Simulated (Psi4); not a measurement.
**BLYP/def2-SVPD run of C2H3B (BH2(CCH))**

What is the energy change on altering one bond length of C2H3B (BH2(CCH)) at BLYP/def2-SVPD? 

The results are computed with Psi4 1.11.

**1. The structure to begin with**

C2H3B: 6 atoms, total charge 0, spin state singlet. SMILES: `[H]B([H])C#C`. Geometry: relaxed at GFN2-xTB.

Bond lengths: B1–C4 1.497 Å, C4–C5 1.207 Å, B1–H2 1.170 Å, B1–H3 1.170 Å, C5–H6 1.052 Å. Angles: B1–C4–C5 179.9°, H2–B1–C4 119.5°, H3–B1–C4 119.5°, C4–C5–H6 179.8°, H2–B1–H3 121.0°.

**2. A single-point energy at BLYP/def2-SVPD**

Contents of job.dat:

```
memory 1.6 GB

molecule {
  0 1
  B
  H 1 r2
  H 1 r3 2 a3
  C 1 r4 2 a4 3 d4
  C 4 r5 2 a5 1 d5
  H 5 r6 2 a6 1 d6

  r2 = 1.169592
  r3 = 1.169936
  a3 = 121.01588
  r4 = 1.49666
  a4 = 119.50238
  d4 = 179.95487
  r5 = 1.206993
  a5 = 153.77224
  d5 = 179.81391
  r6 = 1.052208
  a6 = 162.91536
  d6 = 179.91014
  symmetry c1
}

set basis def2-SVPD
set puream true
set e_convergence 1e-09
set d_convergence 1e-08
set scf_type pk
set dft_radial_points 99
set dft_spherical_points 590

E, wfn = energy('blyp', return_wfn=True)
oeprop(wfn, 'LOWDIN_CHARGES', 'QUADRUPOLE', 'MULLIKEN_CHARGES', title='BLYP')
```

Started as:

```bash
$ psi4 -n 1 job.dat job.out
```

job.out:

```text
[...]
  Running in c1 symmetry.
[...]
  Nuclear repulsion =   47.010409741345271
[...]
  Multiplicity = 1
[...]
  Nalpha       = 10
  Nbeta        = 10
[...]
    Number of basis functions: 84
[...]
   @RKS iter   1:  -102.37421050169100   -3.66359e-01   7.71463e-03 ADIIS/DIIS
[...]
   @RKS iter  11:  -102.65583511754802   -8.24230e-13   3.05895e-09 DIIS
[...]
    Orbital Energies [Eh]
    ---------------------
    Doubly Occupied:
       1A     -9.948084     2A     -9.925149     3A     -6.560116
       4A     -0.680697     5A     -0.522015     6A     -0.466994
       7A     -0.352842     8A     -0.332137     9A     -0.280849
      10A     -0.248459
[...]
  @RKS Final Energy:  -102.65583511754802
   => Energetics <=
    Nuclear Repulsion Energy =             47.0104097413452706
    One-Electron Energy =                -229.2562586718320574
    Two-Electron Energy =                  95.4644019081086128
    DFT Exchange-Correlation Energy =     -15.8743880951698575
    Empirical Dispersion Energy =           0.0000000000000000
    VV10 Nonlocal Energy =                  0.0000000000000000
    Total Energy =                       -102.6558351175480226
[...]
 Multipole Moments:
 ------------------------------------------------------------------------------------
     Multipole            Electronic (a.u.)      Nuclear  (a.u.)        Total (a.u.)
 ------------------------------------------------------------------------------------
 L = 1.  Multiply by 2.5417464519 to convert [e a0] to [Debye]
 Dipole X            :         -0.0014743            0.0021488            0.0006745
 Dipole Y            :         -0.4875755            0.1319445           -0.3556309
 Dipole Z            :         -0.2743228            0.0721228           -0.2022000
 Magnitude           :                                                    0.4090949
 L = 2.  Multiply by 1.3450342976 to convert [e a0^2] to [Debye ang]
 Quadrupole XX       :        -13.9210244            0.0002089          -13.9208154
 Quadrupole XY       :          0.1248705           -0.1300633           -0.0051929
[...]
  Mulliken Charges: (a.u.)
   Center  Symbol    Alpha    Beta     Spin     Total
       1     B     3.13253  3.13253  0.00000 -1.26507
       2     H     0.28405  0.28405  0.00000  0.43190
       3     H     0.28427  0.28427  0.00000  0.43146
       4     C     2.55743  2.55743  0.00000  0.88513
       5     C     3.08340  3.08340  0.00000 -0.16680
       6     H     0.65831  0.65831  0.00000 -0.31661
   Total alpha = 10.00000, Total beta = 10.00000, Total charge =  0.00000
  Lowdin Charges: (a.u.)
   Center  Symbol    Alpha    Beta     Spin     Total
[...]
```

It took 9.9 s on 1 thread of AMD EPYC 9R45 (Zen 5), shared host; peak memory 1.1 GiB.

**3. The distorted shape, same level**

Contents of input.in:

```
memory 1.6 GB

molecule mol {
  0 1
  B
  H 1 R2
  H 1 R3 2 A3
  C 1 R4 2 A4 3 D4
  C 4 R5 2 A5 1 D5
  H 5 R6 2 A6 1 D6

  R2 = 1.169592
  R3 = 1.169936
  A3 = 121.01588
  R4 = 1.49666
  A4 = 119.50238
  D4 = 179.95487
  R5 = 1.5691
  A5 = 153.77225
  D5 = 179.81391
  R6 = 1.052208
  A6 = 164.54653
  D6 = 179.92106
  symmetry c1
}

set basis def2-SVPD
set reference rks
set puream true
set e_convergence 1e-09
set d_convergence 1e-08
set scf_type pk
set dft_radial_points 99
set dft_spherical_points 590

energy_value, wavefunction = energy('blyp', return_wfn=True)
```

Started as:

```bash
$ psi4 input.in input.out -n 1
```

input.out:

```text
[...]
  Running in c1 symmetry.
[...]
  Nuclear repulsion =   42.231045735081622
[...]
  Multiplicity = 1
[...]
  Nalpha       = 10
  Nbeta        = 10
[...]
    Number of basis functions: 84
[...]
   @RKS iter   1:  -102.25259974633171   -5.34554e-01   7.88731e-03 ADIIS/DIIS
[...]
   @RKS iter  13:  -102.55058487172792   -1.89004e-12   3.00440e-09 DIIS
[...]
    Orbital Energies [Eh]
    ---------------------
    Doubly Occupied:
       1A    -10.017901     2A     -9.998763     3A     -6.564927
       4A     -0.631206     5A     -0.549932     6A     -0.454234
       7A     -0.359417     8A     -0.332647     9A     -0.253269
      10A     -0.222638
[...]
  @RKS Final Energy:  -102.55058487172792
   => Energetics <=
    Nuclear Repulsion Energy =             42.2310457350816222
    One-Electron Energy =                -219.5172308956929044
    Two-Electron Energy =                  90.3680607194671381
    DFT Exchange-Correlation Energy =     -15.6324604305837589
    Empirical Dispersion Energy =           0.0000000000000000
    VV10 Nonlocal Energy =                  0.0000000000000000
    Total Energy =                       -102.5505848717279207
[...]
 Multipole Moments:
 ------------------------------------------------------------------------------------
     Multipole            Electronic (a.u.)      Nuclear  (a.u.)        Total (a.u.)
 ------------------------------------------------------------------------------------
 L = 1.  Multiply by 2.5417464519 to convert [e a0] to [Debye]
 Dipole X            :         -0.0014989            0.0023806            0.0008817
 Dipole Y            :         -0.4413672            0.0367820           -0.4045852
 Dipole Z            :         -0.2487344            0.0184317           -0.2303026
 Magnitude           :                                                    0.4655419
[...]
```

Run time: 11 s. Hardware: 1 thread of AMD EPYC 9R45 (Zen 5), shared host; peak memory 1.1 GiB.

**4. Outcome**

At BLYP/def2-SVPD:

| quantity | value |
| --- | --- |
| first shape: total energy | -102.65584 Eh |
| first shape: dipole moment | 1.04 D |
| first shape: HOMO energy | -6.76 eV |
| first shape: LUMO energy | -3.20 eV |
| first shape: HOMO–LUMO gap | 3.56 eV |
| distorted shape: total energy | -102.55058 Eh |
| distorted shape: dipole moment | 1.18 D |
| distorted shape: HOMO energy | -6.06 eV |
| distorted shape: LUMO energy | -4.03 eV |
| distorted shape: HOMO–LUMO gap | 2.02 eV |
| energy change with the C4–C5 bond stretched from 1.207 to 1.569 Å | 2.864 eV |

What this shows: With the C4–C5 bond stretched from 1.207 to 1.569 Å the energy rises by 2.86 eV (66 kcal/mol). The first shape isn't relaxed at this level, so the change isn't measured from a minimum.
